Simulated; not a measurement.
A first try at a rigid scan of one bond length of C3H3O, SMILES C#CC[O], using the program's Python interface.

Script `scan.py`:
```python
"""Stretching a bond of C3H3O, the rest held rigid."""

import warnings

import dft as az
import numpy as np

BASIS = "def2-SVP"
FUNCTIONAL = "r2scan0"

warnings.simplefilter("ignore", az.DeckWarning)

molecule = (
    az.Crystal.molecule()
    .atom("C", (-1.1518, 0.7816, -0.8579))
    .atom("C", (-0.3617, 0.2271, -0.2545))
    .atom("C", (0.66, -0.4921, 0.4907))
    .atom("O", (0.243, -1.6324, 0.8877))
    .atom("H", (-1.9577, 1.3281, -1.4281))
    .atom("H", (1.5694, -0.4976, -0.1638))
    .atom("H", (1.06, 0.2174, 1.2802))
)

symbols = [site.symbol for site in molecule.cartesian_sites]
start = np.array([site.position_ang for site in molecule.cartesian_sites])
axis = (start[6] - start[2]) / np.linalg.norm(start[6] - start[2])
moving = [6]
lengths, energies = [0.998, 1.044, 1.089, 1.134, 1.18, 1.225, 1.27, 1.339], []
for length in lengths:
    xyz = start.copy()
    xyz[moving] += (length - np.linalg.norm(start[6] - start[2])) * axis
    point = az.Crystal.molecule()
    for symbol, place in zip(symbols, xyz):
        point = point.atom(symbol, place.tolist())
    setup = point.calculation()
    setup = setup.basis(gaussian=BASIS)
    setup = setup.functional(FUNCTIONAL)
    setup = setup.spin("collinear", total=1)
    data = setup.run(cores=2, threads=1, backend="cpu").report
    energies.append(data["free_energy_ev"])
    print(f"r = {length:6.3f} A  E = {energies[-1]:.5f} eV  <S^2> = {abs(data['mean_field']['state']['spin_squared']):.3f}")

# quartic fit about the minimum
fit = np.polynomial.Polynomial.fit(lengths, np.array(energies) - min(energies), 4).convert()
roots = [r.real for r in fit.deriv().roots() if abs(r.imag) < 1e-9 and fit.deriv(2)(r.real) > 0]
r_e = min(roots, key=lambda r: abs(r - lengths[int(np.argmin(energies))]))
print(f"minimum of the fit at {r_e:.4f} A, force constant {fit.deriv(2)(r_e):.2f} eV/A^2")
```

```console
$ python scan.py
Traceback (most recent call last):
  File "scan.py", line 39, in <module>
    data = setup.run(cores=2, threads=1, backend="cpu").report
           ~~~~~~~~~^^^^^^^^^^^^^^^^^^^^^^^^^^^^^^^^^^^
TypeError: Calculation.run() got an unexpected keyword argument 'cores'
$ echo $?
1
```

Find the fault and give the corrected script.

The fault: run() has no such keyword. Mended:

```diff
--- before
+++ after
@@ -38,3 +38,3 @@
     setup = setup.spin("collinear", total=1)
-    data = setup.run(cores=2, threads=1, backend="cpu").report
+    data = setup.run(threads=1, backend="cpu").report
     energies.append(data["free_energy_ev"])
```

With that change:

```console
$ python scan.py
r =  0.998 A  E = -5194.00431 eV  <S^2> = 0.756
r =  1.044 A  E = -5194.17965 eV  <S^2> = 0.757
r =  1.089 A  E = -5194.25804 eV  <S^2> = 0.757
r =  1.134 A  E = -5194.26580 eV  <S^2> = 0.758
r =  1.180 A  E = -5194.21833 eV  <S^2> = 0.759
r =  1.225 A  E = -5194.13140 eV  <S^2> = 0.760
r =  1.270 A  E = -5194.01525 eV  <S^2> = 0.761
r =  1.339 A  E = -5193.79971 eV  <S^2> = 0.765
minimum of the fit at 1.1167 A, force constant 29.62 eV/A^2
```

What to keep in mind:
- Total energies depend on the basis set; only differences at equal settings carry meaning.
- The rest of the molecule is held rigid at a force-field or estimated start geometry, and the basis set is modest; single-reference methods fail as a bond breaks.
- The species is open-shell (spin multiplicity 2).
- Finished in 110 s on 1 thread of Arm Neoverse V1, on a shared host, peak memory 0.26 GiB.
